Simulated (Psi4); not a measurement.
# BLYP/def2-SVP run of CH8Si2 (SMILES [SiH3]C[SiH3]), part 2 of 2

Psi4 1.11. The steps go on from the part before.

## (3) The triplet

File ch8si2.dat:

```
memory 2.2 GB

molecule {
  0 3
  Si    -1.158980     1.034720    -0.344660
  C     -0.286340    -0.621440    -0.365590
  Si     1.335180    -0.652340     0.569590
  H     -2.435800     0.976800    -1.106490
  H     -0.293510     2.078920    -0.955560
  H     -1.463790     1.436810     1.054620
  H     -0.954100    -1.377620     0.060730
  H     -0.099440    -0.908830    -1.405770
  H      1.110650    -0.304370     1.998260
  H      2.282060     0.336720    -0.011600
  H      1.964060    -1.999380     0.506460
  symmetry c1
  no_reorient
  no_com
}

set {
  reference            uks
  puream               true
  e_convergence        1e-09
  d_convergence        1e-08
  scf_type             pk
  dft_radial_points    99
  dft_spherical_points 590
  maxiter              100
}

E, wfn = gradient('blyp/def2-SVP', return_wfn=True)
oeprop(wfn, 'MAYER_INDICES', 'LOWDIN_CHARGES', 'QUADRUPOLE', title='BLYP')
```

Started as:

```bash
$ psi4 -i ch8si2.dat -o ch8si2.out -n 1
```

ch8si2.out:

```text
Psi4 1.11 release

gradient() will perform analytic gradient computation.

   => Loading Basis Set <=

    Name: DEF2-SVP
    Role: ORBITAL
    Keyword: BASIS

         ---------------------------------------------------------
                                   SCF
                              UKS Reference
                        1 Threads,   2098 MiB Core
         ---------------------------------------------------------

  ==> Geometry <==

    Molecular point group: c1
    Full point group: C1

    Geometry (in Angstrom), charge = 0, multiplicity = 3:

       Center              X                  Y                   Z               Mass
    ------------   -----------------  -----------------  -----------------  -----------------
         SI          -1.158980000000     1.034720000000    -0.344660000000    27.976926534650
         C           -0.286340000000    -0.621440000000    -0.365590000000    12.000000000000
         SI           1.335180000000    -0.652340000000     0.569590000000    27.976926534650
[... 7 lines of this table left out ...]
         H            1.964060000000    -1.999380000000     0.506460000000     1.007825032230

  Running in c1 symmetry.

  Rotational constants: A =      0.60841  B =      0.09794  C =      0.09114 [cm^-1]
  Rotational constants: A =  18239.60423  B =   2936.13898  C =   2732.22427 [MHz]
  Nuclear repulsion =  151.529950661497395

  Charge       = 0
  Multiplicity = 3
  Electrons    = 42
  Nalpha       = 22
  Nbeta        = 20

  ==> Algorithm <==

  SCF Algorithm Type is PK.
  DIIS enabled.
  MOM disabled.
  Fractional occupation disabled.
  Guess Type is SAD.
  Energy threshold   = 1.00e-09
  Density threshold  = 1.00e-08
  Integral threshold = 1.00e-12

  ==> Primary Basis <==

  Basis Set: DEF2-SVP
    Blend: DEF2-SVP
    Number of shells: 46
    Number of basis functions: 90
    Number of Cartesian functions: 93
    Spherical Harmonics?: true
    Max angular momentum: 2

  ==> DFT Potential <==

   => LibXC <=

    Version 7.1.2

   => Composite Functional: BLYP <=

    BLYP GGA Exchange-Correlation Functional

    Deriv               =              1
    GGA                 =           TRUE
    Meta                =          FALSE

    Exchange Hybrid     =          FALSE
    MP2 Hybrid          =          FALSE

   => Exchange Functionals <=

    1.0000     XC_GGA_X_B88

   => Correlation Functionals <=

    1.0000     XC_GGA_C_LYP

   => LibXC Density Thresholds  <==

    XC_GGA_C_LYP:  1.00E-14
    XC_GGA_X_B88:  1.00E-15

   => Molecular Quadrature <=

    Radial Scheme          =       TREUTLER
    Pruning Scheme         =           NONE
    Nuclear Scheme         =       TREUTLER

    Blocking Scheme        =         OCTREE
    BS radius alpha        =              1
    Pruning alpha          =              1
    Radial Points          =             99
    Spherical Points       =            590
    Total Points           =         606255
    Total Blocks           =           4264
    Max Points             =            256
    Max Functions          =             89
    Weights Tolerance      =       1.00E-15

  ==> Integral Setup <==

  Using in-core PK algorithm.
   Calculation information:
      Number of atoms:                  11
      Number of AO shells:              46
      Number of primitives:             88
      Number of atomic orbitals:        93
      Number of basis functions:        90

      Integral cutoff                 1.00e-12
      Number of threads:                 1

  Performing in-core PK
  Using 16773120 doubles for integral storage.
  We computed 537849 shell quartets total.
  Whereas there are 584821 unique shell quartets.

  ==> DiskJK: Disk-Based J/K Matrices <==

    J tasked:                  Yes
    K tasked:                   No
    wK tasked:                  No
    Memory [MiB]:              500
    Schwarz Cutoff:          1E-12

  Cached 50.0% of DFT collocation blocks in 0.621 [GiB].

  Minimum eigenvalue in the overlap matrix is 6.6131043314E-03.
  Reciprocal condition number of the overlap matrix is 1.1872265721E-03.
    Using symmetric orthogonalization.

  ==> Pre-Iterations <==

  SCF Guess: Superposition of Atomic Densities via on-the-fly atomic UHF (no occupation information).

   -------------------------
    Irrep   Nso     Nmo
   -------------------------
     A         90      90
   -------------------------
    Total      90      90
   -------------------------

  ==> Iterations <==

                        Total Energy        Delta E     RMS |[F,P]|

   @UKS iter SAD:  -621.13545914189774   -6.21135e+02   0.00000e+00
   @UKS iter   1:  -620.86770593901679    2.67753e-01   9.83774e-03 ADIIS/DIIS
   @UKS iter   2:  -619.59324067905072    1.27447e+00   1.61571e-02 ADIIS/DIIS
   @UKS iter   3:  -621.26131852887784   -1.66808e+00   2.74780e-03 ADIIS/DIIS
   @UKS iter   4:  -621.25126970614656    1.00488e-02   3.71203e-03 ADIIS/DIIS
   @UKS iter   5:  -621.33071557549067   -7.94459e-02   1.79133e-03 ADIIS/DIIS
   @UKS iter   6:  -621.34405076986911   -1.33352e-02   9.94555e-04 ADIIS/DIIS
   @UKS iter   7:  -621.34127582615577    2.77494e-03   1.01334e-03 ADIIS/DIIS
   @UKS iter   8:  -621.35119192874629   -9.91610e-03   3.89239e-04 ADIIS/DIIS
   @UKS iter   9:  -621.35208811395137   -8.96185e-04   1.74713e-04 ADIIS/DIIS
   @UKS iter  10:  -621.35229496160048   -2.06848e-04   7.68079e-05 DIIS
   @UKS iter  11:  -621.35234798852150   -5.30269e-05   1.22836e-05 DIIS
   @UKS iter  12:  -621.35234952428618   -1.53576e-06   4.04130e-06 DIIS
   @UKS iter  13:  -621.35234976989807   -2.45612e-07   2.18257e-06 DIIS
   @UKS iter  14:  -621.35234981666406   -4.67660e-08   7.51063e-07 DIIS
   @UKS iter  15:  -621.35234982455847   -7.89441e-09   2.24139e-07 DIIS
   @UKS iter  16:  -621.35234982520035   -6.41876e-10   9.70044e-08 DIIS
   @UKS iter  17:  -621.35234982529516   -9.48148e-11   3.04295e-08 DIIS
   @UKS iter  18:  -621.35234982529505    1.13687e-13   2.48664e-08 DIIS
   @UKS iter  19:  -621.35234982529448    5.68434e-13   2.44514e-08 DIIS
   @UKS iter  20:  -621.35234982530176   -7.27596e-12   2.48907e-09 DIIS
  Energy and wave function converged.
[... 8 lines left out ...]
   @Spin Contamination Metric:   4.039922850E-03
   @S^2 Expected:                2.000000000E+00
   @S^2 Observed:                2.004039923E+00
   @S   Expected:                1.000000000E+00
   @S   Observed:                1.000000000E+00
[... 42 lines left out ...]
    Final Occupation by Irrep:
[... 6 lines left out ...]
  @UKS Final Energy:  -621.35234982530176
[... 3 lines left out ...]
    Nuclear Repulsion Energy =            151.5299506614973950
    One-Electron Energy =               -1158.0464721059468047
    Two-Electron Energy =                 435.2197738749741802
    DFT Exchange-Correlation Energy =     -50.0556022558265212
    Empirical Dispersion Energy =           0.0000000000000000
    VV10 Nonlocal Energy =                  0.0000000000000000
    Total Energy =                       -621.3523498253017578
[... 23 lines left out ...]
 Dipole X            :         -1.8423065            1.6230669           -0.2192396
 Dipole Y            :         -3.9975486            3.5219393           -0.4756093
 Dipole Z            :         -2.3510888            2.0713855           -0.2797033
[... 91 lines left out ...]
    Weights Tolerance      =       1.00E-15
[... 1 line left out ...]
  -Total Gradient:
     Atom            X                  Y                   Z
    ------   -----------------  -----------------  -----------------
       1       -0.002651042221    -0.063938192904    -0.021968326003
       2        0.021234432798     0.046123518876     0.027201367780
       3       -0.043543776728    -0.036280665842    -0.036959675130
[... 7 lines of this table left out ...]
      11        0.005135896010     0.017753890046     0.008615276684

	total time  =          7 seconds =       0.12 minutes

Properties will be evaluated at   0.000000,   0.000000,   0.000000 [a0]

Properties computed using the BLYP density matrix

 Multipole Moments:

 ------------------------------------------------------------------------------------
     Multipole            Electronic (a.u.)      Nuclear  (a.u.)        Total (a.u.)
 ------------------------------------------------------------------------------------

 L = 1.  Multiply by 2.5417464519 to convert [e a0] to [Debye]
 Dipole X            :         -1.8423065            1.6230669           -0.2192396
 Dipole Y            :         -3.9975486            3.5219393           -0.4756093
 Dipole Z            :         -2.3510888            2.0713855           -0.2797033
 Magnitude           :                                                    0.5937206

 L = 2.  Multiply by 1.3450342976 to convert [e a0^2] to [Debye ang]
 Quadrupole XX       :       -256.0667583          227.2487328          -28.8180254
 Quadrupole XY       :        124.3965595         -125.3434197           -0.9468603
 Quadrupole XZ       :        -76.3457345           77.0239423            0.6782078
[... 5 lines of this table left out ...]
 Traceless ZZ        :         80.4807501          -81.1765640           -0.6958139

 ------------------------------------------------------------------------------------
  Lowdin Charges: (a.u.)
   Center  Symbol    Alpha    Beta     Spin     Total
       1    SI     7.09022  6.59193  0.49829  0.31785
       2     C     3.41426  2.87890  0.53535 -0.29316
       3    SI     7.09023  6.59192  0.49832  0.31785
[... 7 lines of this table left out ...]
      11     H     0.58154  0.41906  0.16249 -0.00060

  Total alpha = 22.00000, Total beta = 20.00000, Total charge = -0.00000

  Mayer Bond Indices:

  Total Bond Index:
  Irrep: 1 Size: 11 x 11

                 1                   2                   3                   4                   5

    1     0.00000000000000     0.31758934329026     0.52049692803030     0.80665553552024     0.95433038649130
    2     0.31758934329026     0.00000000000000     0.31753085158923     0.06334892872894    -0.00757014968484
    3     0.52049692803030     0.31753085158923     0.00000000000000     0.03830773157612     0.01388106147528
[... 7 lines of this table left out ...]
   11     0.03830190583793     0.06333811545980     0.80667466450703     0.03062476758687     0.00023748526836

                 6                   7                   8                   9                  10

    1     0.95433458896609     0.14807522961117     0.14808364575070     0.01388069281979     0.01388138521972
    2    -0.00746755770628     0.76043311232146     0.76040669630022    -0.00745842833477    -0.00758172327778
    3     0.01388227385184     0.14807988488197     0.14808516783846     0.95433551017564     0.95432777395478
[... 7 lines of this table left out ...]
   11     0.00023645255028     0.00087981687088     0.00087789924396     0.00548898616977     0.00561637160527

                11

    1     0.03830190583793
    2     0.06333811545980
    3     0.80667466450703
    4     0.03062476758687
    5     0.00023748526836
    6     0.00023645255028
    7     0.00087981687088
    8     0.00087789924396
    9     0.00548898616977
   10     0.00561637160527
   11     0.00000000000000

  Alpha Contribution:
  Irrep: 1 Size: 11 x 11

                 1                   2                   3                   4                   5

    1     0.00000000000000    -0.03696253442923     0.44995687088844     0.46223946791992     0.47569911482973
    2    -0.03696253442923     0.00000000000000    -0.03697980928053    -0.00018304347402    -0.00941548993244
    3     0.44995687088844    -0.03697980928053     0.00000000000000     0.00851764200982     0.01326079227778
[... 7 lines of this table left out ...]
   11     0.00851778012702    -0.00018327031665     0.46224221978782     0.00119606227479     0.00018710363331

                 6                   7                   8                   9                  10

    1     0.47570212503495     0.14065951857689     0.14066624970339     0.01325701764472     0.01326195412776
    2    -0.00941194041268     0.30067986575751     0.30065145746234    -0.00940935025338    -0.00941693489434
    3     0.01325949145536     0.14066331150352     0.14066842255670     0.47570388384230     0.47569699791292
[... 7 lines of this table left out ...]
   11     0.00018717719051     0.00062923830891     0.00062907083542     0.00271155127697     0.00271605140384

                11

    1     0.00851778012702
    2    -0.00018327031665
    3     0.46224221978782
    4     0.00119606227479
    5     0.00018710363331
    6     0.00018717719051
    7     0.00062923830891
    8     0.00062907083542
    9     0.00271155127697
   10     0.00271605140384
   11     0.00000000000000

  Beta Contribution:
  Irrep: 1 Size: 11 x 11

                 1                   2                   3                   4                   5

    1     0.00000000000000     0.35455187771949     0.07054005714186     0.34441606760032     0.47863127166157
    2     0.35455187771949     0.00000000000000     0.35451066086976     0.06353197220296     0.00184534024760
    3     0.07054005714186     0.35451066086976     0.00000000000000     0.02979008956629     0.00062026919750
[... 7 lines of this table left out ...]
   11     0.02978412571091     0.06352138577645     0.34443244471921     0.02942870531209     0.00005038163505

                 6                   7                   8                   9                  10

    1     0.47863246393114     0.00741571103429     0.00741739604731     0.00062367517506     0.00061943109196
    2     0.00194438270640     0.45975324656395     0.45975523883788     0.00195092191861     0.00183521161655
    3     0.00062278239648     0.00741657337845     0.00741674528176     0.47863162633334     0.47863077604186
[... 7 lines of this table left out ...]
   11     0.00004927535977     0.00025057856197     0.00024882840854     0.00277743489281     0.00290032020143

                11

    1     0.02978412571091
    2     0.06352138577645
    3     0.34443244471921
    4     0.02942870531209
    5     0.00005038163505
    6     0.00004927535977
    7     0.00025057856197
    8     0.00024882840854
    9     0.00277743489281
   10     0.00290032020143
   11     0.00000000000000

  Atomic Valences:

 #  #
 Irrep: 1
      1:    3.915629641537508
      2:    2.252569188686234
      3:    3.915601847880636
      4:    0.952268365352448
      5:    0.991023859259057
      6:    0.991033777974048
      7:    1.131991483794224
      8:    1.131984999654188
      9:    0.991034257218485
     10:    0.991022961065765
     11:    0.952276465100158

    Psi4 run time: 0:00:55.23
```

Wall time 57 s (1 thread of Intel Xeon Platinum 8488C (Sapphire Rapids), shared host); peak memory 1 GiB.

## (4) What came out

This closing draws on all 2 parts.

At BLYP/def2-SVP:

```
                                        quantity          value
                           singlet: total energy  -621.62343 Eh
                          singlet: dipole moment         0.85 D
                            singlet: HOMO energy       -7.36 eV
                            singlet: LUMO energy        0.05 eV
                          singlet: HOMO–LUMO gap        7.41 eV
               singlet: largest force on an atom     0.529 eV/Å
                           triplet: total energy  -621.35235 Eh
                          triplet: dipole moment         1.51 D
     triplet: HOMO energy (highest over α and β)       -0.65 eV
                                   triplet: ⟨S²⟩          2.004
               triplet: largest force on an atom     3.479 eV/Å
vertical energy of the triplet above the singlet       7.377 eV
```

**Reading.** At this shape the triplet lies 7.38 eV (712 kJ/mol) above the singlet. The largest force (singlet) is 0.53 eV/Å: the shape isn't a stationary point for this species at this level.
